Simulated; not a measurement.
**Ligand exchange: NaCl + C4H11N → NaNH2 + C4H9Cl**

Species: NaCl, singlet; C4H11N (tert-butylamine) `CC(C)(C)N`, singlet; NaNH2 `[NH2][Na]`, singlet; C4H9Cl (2-chloro-2-methylpropane) `CC(C)(C)Cl`, singlet. The partners trade Cl for NH2: Na–Cl and C–NH2 bonds give way to Na–NH2 and C–Cl.

Shapes, held fixed at every level: PBE0-D4/def2-TZVP. Flexible molecules stand in one conformer, not always the lowest. Programs: an electronic-structure code. The zero-point and thermal change to 298 K, harmonic and unscaled (PBE0-D4/def2-TZVP), is -10.3 kJ/mol.

(1) Estimate ΔH(298 K) of this reaction.

Answers

(1) The highest level, CCSD(T)/def2-TZVPP, gives ΔH(298 K) = +195.1 kJ/mol; the levels span +181.8 to +201.1. The column of differences is taken from that level and isn't an error. No measured value is set beside it here. Correlated rows may include outer-core shells of Na, which these sets cover unevenly.

| level | kind | ΔH(298 K) (kJ/mol) | less CCSD(T)/def2-TZVPP |
| --- | --- | --- | --- |
| SPW92/def2-TZVPP | LDA | +186.5 | -8.6 |
| PBE-D4/def2-TZVPP | GGA | +181.8 | -13.3 |
| r2SCAN-D4/def2-TZVPP | meta-GGA | +196.2 | +1.1 |
| PBE0-D4/def2-TZVPP | global hybrid | +198.3 | +3.2 |
| wB97M-V/def2-TZVPP | range-separated hybrid | +195.9 | +0.8 |
| CCSD/def2-TZVPP | coupled cluster or CI | +201.1 | +6.0 |
| CCSD(T)/def2-TZVPP | coupled cluster or CI | +195.1 | 0.0 |

Run times: 28 timed runs behind this (inputs of 2 to 16 atoms) needed 0.25 s to 10 min of wall time each (median 2.2 s), on 2 to 4 threads of Intel Xeon 6975P-C (where recorded). For example: PBE-D4/def2-TZVPP single point (4 runs), 0.5 to 4.4 s each; CCSD(T)/def2-TZVPP single point (4 runs), 0.55 s to 10 min each. Each time covers all that its run computed. Some hosts were shared with other jobs. The program was a development build.
